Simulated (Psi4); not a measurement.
# r2SCAN/aug-pcseg-3 (density fitting, sweep point 4) run of [NO2]+ (SMILES O=[N+]=O)

Aim: the vertical electron affinity of [NO2]+ at r2SCAN/aug-pcseg-3 (density fitting, sweep point 4), from 2 runs. 

The results are computed with Psi4 1.11.

## Step 1: Starting point

The species is [NO2]+ (3 atoms), meant as a singlet with charge +1. As SMILES, `O=[N+]=O`. Geometry: relaxed at PBE0-D4/def2-TZVP.

Bond lengths: O1–N2 1.110 Å, N2–O3 1.110 Å. Angles: O1–N2–O3 180.0°.

## Step 2: The energy at r2SCAN/aug-pcseg-3 (density fitting, sweep point 4)

The input, input.dat:

```
memory 1600 MB

molecule {
  1 1
  O     -0.572980     0.927020    -0.209580
  N     -0.000010    -0.000010     0.000000
  O      0.572990    -0.927010     0.209580
  symmetry c1
}

set basis aug-pcseg-3
set puream true
set scf_type df
set dft_radial_points 99
set dft_spherical_points 590

result, w = energy("r2scan", return_wfn=True)
```

Launch:

```sh
psi4 input.dat output.dat -n 1
```

output.dat:

```text
[...]
  Running in c1 symmetry.
[...]
  Nuclear repulsion =   68.664162171166481
[...]
  Multiplicity = 1
[...]
  Nalpha       = 11
  Nbeta        = 11
[...]
    Number of basis functions: 255
[...]
   @DF-RKS iter   1:  -204.68735735024637    4.93194e-01   1.57782e-03 ADIIS/DIIS
[...]
   @DF-RKS iter   8:  -204.73767908489305   -1.55561e-07   6.12858e-08 DIIS
[...]
    Orbital Energies [Eh]
    ---------------------
    Doubly Occupied:
       1A    -19.475478     2A    -19.475475     3A    -14.822456
       4A     -1.680910     5A     -1.572733     6A     -0.970113
       7A     -0.947301     8A     -0.947301     9A     -0.903212
      10A     -0.731866    11A     -0.731866
[...]
  @DF-RKS Final Energy:  -204.73767908489305
   => Energetics <=
    Nuclear Repulsion Energy =             68.6641621711664811
    One-Electron Energy =                -407.0267808323838494
    Two-Electron Energy =                 157.1788906183222139
    DFT Exchange-Correlation Energy =     -23.5539510419978910
    Empirical Dispersion Energy =           0.0000000000000000
    VV10 Nonlocal Energy =                  0.0000000000000000
    Total Energy =                       -204.7376790848930455
[...]
 Multipole Moments:
 ------------------------------------------------------------------------------------
     Multipole            Electronic (a.u.)      Nuclear  (a.u.)        Total (a.u.)
 ------------------------------------------------------------------------------------
 L = 1.  Multiply by 2.5417464519 to convert [e a0] to [Debye]
 Dipole X            :         -0.0000112            0.0000001           -0.0000111
 Dipole Y            :          0.0000005           -0.0000000            0.0000005
 Dipole Z            :         -0.0000162            0.0000000           -0.0000162
 Magnitude           :                                                    0.0000196
[...]
```

Run time: 87 s. Hardware: 1 thread of Intel Xeon at 2.70GHz, shared host; peak memory 1.3 GiB.

## Step 3: Doublet neutral NO2 at the same level

The input, job.dat:

```
memory 1600 mb

molecule mol {
  0 2
  O     -0.572980     0.927020    -0.209580
  N     -0.000010    -0.000010     0.000000
  O      0.572990    -0.927010     0.209580
  symmetry c1
}

set globals {
  reference            uks
  puream               true
  scf_type             df
  dft_radial_points    99
  dft_spherical_points 590
  maxiter              100
}

e, wfn = energy("r2scan/aug-pcseg-3", return_wfn=True)
```

Launch:

```sh
psi4 job.dat job.out -n 1
```

job.out:

```text
[...]
  Running in c1 symmetry.
[...]
  Nuclear repulsion =   68.664162171166481
[...]
  Multiplicity = 2
[...]
  Nalpha       = 12
  Nbeta        = 11
[...]
    Number of basis functions: 255
[...]
   @DF-UKS iter   1:  -204.91102563025620    2.69526e-01   2.07200e-03 DIIS/ADIIS
[...]
   @DF-UKS iter   7:  -204.99889290855293   -2.92217e-07   8.90364e-07 DIIS
[...]
   @S^2 Observed:                7.539409002E-01
[...]
    Orbital Energies [Eh]
    ---------------------
    Alpha Occupied:
       1A    -19.059494     2A    -19.059276     3A    -14.360323
       4A     -1.288909     5A     -1.177024     6A     -0.611057
       7A     -0.587332     8A     -0.571012     9A     -0.538835
      10A     -0.374439    11A     -0.367026    12A     -0.092354
    Alpha Virtual:
      13A     -0.060195    14A     -0.008779    15A      0.037721
      16A      0.038028    17A      0.038042    18A      0.066321
      19A      0.074024    20A      0.074817    21A      0.098907
      22A      0.109844    23A      0.111058    24A      0.113809
      25A      0.148264    26A      0.162658    27A      0.162868
[...]
  @DF-UKS Final Energy:  -204.99889290855293
   => Energetics <=
    Nuclear Repulsion Energy =             68.6641621711664811
    One-Electron Energy =                -415.8962004906555308
    Two-Electron Energy =                 166.2724367666399417
    DFT Exchange-Correlation Energy =     -24.0392913557038099
    Empirical Dispersion Energy =           0.0000000000000000
    VV10 Nonlocal Energy =                  0.0000000000000000
    Total Energy =                       -204.9988929085529321
[...]
 Multipole Moments:
 ------------------------------------------------------------------------------------
     Multipole            Electronic (a.u.)      Nuclear  (a.u.)        Total (a.u.)
 ------------------------------------------------------------------------------------
 L = 1.  Multiply by 2.5417464519 to convert [e a0] to [Debye]
 Dipole X            :         -0.0000127            0.0000001           -0.0000126
 Dipole Y            :          0.0000006           -0.0000000            0.0000006
 Dipole Z            :          0.0011313            0.0000000            0.0011313
 Magnitude           :                                                    0.0011314
[...]
```

Run time: 1.9 min. Hardware: 1 thread of Intel Xeon at 2.70GHz, shared host; peak memory 1.3 GiB.

## Step 4: Summary of results

At r2SCAN/aug-pcseg-3 (density fitting, sweep point 4):

| quantity | value |
| --- | --- |
| singlet [NO2]+: total energy | -204.73768 Eh |
| singlet [NO2]+: HOMO energy | -19.92 eV |
| singlet [NO2]+: LUMO energy | -11.75 eV |
| singlet [NO2]+: HOMO–LUMO gap | 8.17 eV |
| doublet neutral NO2: total energy | -204.99889 Eh |
| doublet neutral NO2: dipole moment | 0.00 D |
| doublet neutral NO2: HOMO energy (highest over α and β) | -2.51 eV |
| doublet neutral NO2: LUMO energy (lowest over α and β) | -1.64 eV |
| doublet neutral NO2: ⟨S²⟩ | 0.754 |
| vertical electron affinity (to the doublet neutral) | 7.108 eV |

At fixed nuclei the extra electron is bound by 7.11 eV (164 kcal/mol).
